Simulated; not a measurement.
in.yaml

```yaml
crystal:
  periodic: [false, false, false]
  atoms:
    - {symbol: Al, position_ang: [0.000000, 0.000000, 0.000000]}
    - {symbol: As, position_ang: [0.000000, 0.000000, 3.166000]}
basis:
  gaussian: {orbitals: cc-pVDZ}
total_charge: 1
magnetization: {spin_polarized: false, initial_magnetization: 3}
hamiltonian: {pseudopotentials: {relativity: scalar}}
correlation: {method: sc_nevpt2, electrons: outside_noble_gas, active_space: {window: {electrons: 3, orbitals: 9}}}
```

```sh
$ dft run in.yaml --threads 1 --pin off --events-out ev --progress --plain --max-ram 2393MiB
```

Log:

```
512 factors; integrals over basis functions are off by at most 7.6e-4 eV
mean field evaluation 1: about -67908.9066 eV, gradient 8.3e0 eV
mean field evaluation 2: about -67908.9075 eV, gradient 8.3e0 eV
mean field evaluation 4: about -67909.8188 eV, gradient 1.2e0 eV
mean field evaluation 8: about -67909.8519 eV, gradient 1.9e-3 eV
mean field -67909.85193116 eV, -2495.6410275194 hartree, gradient 2.6e-6 eV, S^2 3.750000; 0 other end points of the search recorded, 0 dependent functions left out
reference -67909.85193116 eV, -2495.6410275194 hartree; 24, 21 occupied and 21, 24 virtual orbitals, 512 factors
state -67910.22754356 eV, -2495.6548310202 hartree
state -67910.22754356 eV, -2495.6548310202 hartree; corrected -67912.08800292 eV, -2495.7232016408 hartree
WARN: 1 active orbitals are nearly empty or full. The corrections depend on them more than the energy does, and are more stable in an active space without them
Total energy: -67912.08800292 eV, -2495.7232016408 hartree
Relativity: scalar
```

Natural occupations: 0.9932 0.9932 0.9930 0.0046 0.0042 0.0042 0.0037 0.0037 0.0000.

Ran on 1 thread of Arm Neoverse V2, shared host: 7.5 s wall, 0.19 GiB peak host memory.
